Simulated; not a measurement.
hydrogen fluoride, charge -1, doublet, at the geometry of the source list (a state made from the parent by changing its charge; the spin is typed, not shown lowest) (a gas-phase anion, which may not be bound at this level). Base run: MP2/cc-pVTZ.

The program was given this input:
Input:
```yaml
crystal:
  periodic: [false, false, false]
  atoms:
    - {symbol: F, position_ang: [0.46630000, 0.00000000, 0.00000000]}
    - {symbol: H, position_ang: [-0.46630000, 0.00000000, 0.00000000]}
basis:
  gaussian:
    orbitals: cc-pVTZ
total_charge: -1
magnetization: {spin_polarized: true, initial_magnetization: 1}
correlation: {method: mp2}
```

Variants of this job, named by their change:

```csv
change,basis functions,E (Eh),MP2 correlation (Eh)
base,44,-100.20446,-0.28060
basis = 3-21G,11,-99.32220,-0.11391
basis = def2-SV(P),16,-99.95071,-0.19562
basis = 6-31G*,___,___,___
basis = def2-SVP,19,-99.96943,-0.20235
basis = pc-1,19,-100.04308,-0.20404
basis = 6-31G**,___,___,___
basis = 6-31+G*,21,-100.03990,-0.20015
basis = 6-311G**,24,-100.13190,-0.22489
basis = 6-311++G**,___,___,___
basis = aug-cc-pVDZ,___,___,___
"basis = 6-311+G(2d,p)",33,-100.20215,-0.25400
basis = aug-cc-pVTZ,69,-100.31554,-0.28491
```

Problem. What belongs in the gaps?

Solution. 
- basis = 6-31G*, basis functions: 17
- basis = 6-31G*, E (Eh): -99.98407
- basis = 6-31G*, MP2 correlation (Eh): -0.18048
- basis = 6-31G**, basis functions: 20
- basis = 6-31G**, E (Eh): -99.99597
- basis = 6-31G**, MP2 correlation (Eh): -0.18548
- basis = 6-311++G**, basis functions: 29
- basis = 6-311++G**, E (Eh): -100.24139
- basis = 6-311++G**, MP2 correlation (Eh): -0.23050
- basis = aug-cc-pVDZ, basis functions: 32
- basis = aug-cc-pVDZ, E (Eh): -100.22579
- basis = aug-cc-pVDZ, MP2 correlation (Eh): -0.22766

Totals compare only among sets that treat the same electrons; sets with core potentials leave the core out.

A gas-phase anion may not be bound at this level; its values then depend on the basis.
